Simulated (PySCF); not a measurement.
**CH2S− (SMILES [CH2][S-]) at NEVPT2(3,3)/STO-6G**

What is the energy change on altering one bond length of CH2S− at NEVPT2(3,3)/STO-6G? The job is set up through a Python script.

The calculation is run with PySCF 2.14.0.

11 further runs of the same task are left out: 2 that didn't finish, 9 set aside as unsound or not needed.

**1. The molecule**

The species is CH2S− (4 atoms), meant as a doublet with charge -1. As SMILES, `[CH2][S-]`. The shape is that of a GFN2-xTB optimisation.

Bond lengths: C1–S2 1.701 Å, C1–H3 1.088 Å, C1–H4 1.088 Å. Angles: S2–C1–H3 117.7°, S2–C1–H4 117.7°, H3–C1–H4 115.3°.

**2. A single-point energy at NEVPT2(3,3)/STO-6G**

calc.py

```python
# [CH2][S-]
import numpy
from pyscf import gto, scf, mp, mcscf, mrpt

molecule = gto.M(
    atom='C 0.120820 -0.185020 0.041880; S -0.351220 1.263980 0.798430; H -0.636130 -0.955650 -0.091780; H 0.866540 -0.123310 -0.748530',
    verbose=3,
    charge=-1,
    spin=1,
    max_memory=1860,
    basis='sto-6g',
)

calc0 = molecule.ROHF()
calc0.conv_tol = 1e-10
calc0.kernel()
if not calc0.converged:
    calc0 = calc0.newton().run(calc0.mo_coeff, calc0.mo_occ)

pt = mp.MP2(scf.addons.convert_to_uhf(calc0)).run()
noons, natorbs = mcscf.addons.make_natural_orbitals(pt)
print('natural occupations', numpy.round(noons[:40], 4))
cas = mcscf.CASSCF(calc0, 3, 3)
cas.fix_spin_(ss=0.75)
cas.natorb = True
cas.kernel(natorbs)
e_pt2 = mrpt.NEVPT(cas).kernel()
energy = cas.e_tot + e_pt2
print(f'total energy: {energy:.8f} hartree')
```

Command:

```
$ OMP_NUM_THREADS=1 python calc.py
```

Standard output:

```text
converged SCF energy = -434.857403043047
E(UMP2) = -434.919713013282  E_corr = -0.0623099702354539
E(SCS-UMP2) = -434.922789496516  E_corr = -0.0653864534685628
natural occupations [2.     2.     2.     2.     2.     2.     1.999  1.9978 1.9909 1.9885
 1.9873 1.9788 1.011  0.0226 0.0122 0.0118]
CASSCF energy = -434.872038018391
CASCI E = -434.872038018391  E(CI) = -1.51306682841914  S^2 = 0.7500000
Sr    (-1)',   E = -0.00016405057224
Si    (+1)',   E = -0.01204908490206
Sijrs (0)  ,   E = -0.02093599481251
Sijr  (+1) ,   E = -0.00558012602808
Srsi  (-1) ,   E = -0.00127029830113
Srs   (-2) ,   E = -0.00037126841803
Sij   (+2) ,   E = -0.00224342739875
Sir   (0)' ,   E = -0.00849195975525
Nevpt2 Energy = -0.051106210188050
total energy: -434.92314423 hartree
```

It took 1.1 s on 1 thread of Arm Neoverse V1, shared host; peak memory 0.12 GiB.

**3. The distorted shape at the same level**

geometry.xyz

```xyz
4

C     -0.028323    -0.197362     0.199961
S     -0.500363     1.251638     0.956511
H     -0.785273    -0.967992     0.066301
H      0.866540    -0.123310    -0.748530
```

run.py

```python
import numpy
from pyscf import gto, scf, mp, mcscf, mrpt

molecule = gto.M(
    atom='geometry.xyz',
    spin=1,
    verbose=3,
    max_memory=1860,
    basis='sto-6g',
    charge=-1,
)

calc0 = molecule.ROHF()
calc0.conv_tol = 1e-10
calc0.kernel()
if not calc0.converged:
    calc0 = calc0.newton().run(calc0.mo_coeff, calc0.mo_occ)

pt = mp.MP2(scf.addons.convert_to_uhf(calc0)).run()
noons, natorbs = mcscf.addons.make_natural_orbitals(pt)
print('natural occupations', numpy.round(noons[:40], 4))
cas = mcscf.CASSCF(calc0, 3, 3)
cas.fix_spin_(ss=0.75)
cas.natorb = True
cas.kernel(natorbs)
e_pt2 = mrpt.NEVPT(cas).kernel()
etot = cas.e_tot + e_pt2
print('Final energy', etot)
```

Command:

```
$ OMP_NUM_THREADS=1 python run.py
```

Standard output:

```text
converged SCF energy = -434.831637444442
E(UMP2) = -434.90041843675  E_corr = -0.068780992308003
E(SCS-UMP2) = -434.903965327188  E_corr = -0.0723278827455645
natural occupations [2.     2.     2.     2.     2.     2.     1.999  1.9968 1.99   1.9869
 1.9825 1.9775 1.0112 0.0233 0.0206 0.0122]
CASSCF energy = -434.846294957257
CASCI E = -434.846294957257  E(CI) = -1.52547596954872  S^2 = 0.7500000
Sr    (-1)',   E = -0.00019420167978
Si    (+1)',   E = -0.01112175292658
Sijrs (0)  ,   E = -0.02486981686815
Sijr  (+1) ,   E = -0.00717121528415
Srsi  (-1) ,   E = -0.00157035435462
Srs   (-2) ,   E = -0.00039279938459
Sij   (+2) ,   E = -0.00232614459640
Sir   (0)' ,   E = -0.00988082322986
Nevpt2 Energy = -0.057527108324126
Final energy -434.9038220655812
```

It took 1.2 s on 1 thread of Arm Neoverse V1, shared host; peak memory 0.12 GiB.

**4. What came out**

At NEVPT2(3,3)/STO-6G:

| quantity | value |
| --- | --- |
| first shape: total energy | -434.92314 Eh |
| distorted shape: total energy | -434.90382 Eh |
| energy change with the C1–H4 bond stretched from 1.088 to 1.306 Å | 0.526 eV |

With the C1–H4 bond stretched from 1.088 to 1.306 Å the energy rises by 0.53 eV (12.1 kcal/mol). The first shape isn't relaxed at this level, so the change isn't measured from a minimum. The minimal basis adds a large error of its own. The HOMO (first shape) lies at positive energy, 9.86 eV: the electron is unbound at this level or held by a compact basis; values depend on the basis. Mulliken charges (distorted shape) of the mean-field density run from -0.49 on S2 to -0.07 on H3; they depend strongly on the basis. The HOMO (distorted shape) lies at positive energy, 9.64 eV: the electron is unbound at this level or held by a compact basis; values depend on the basis.
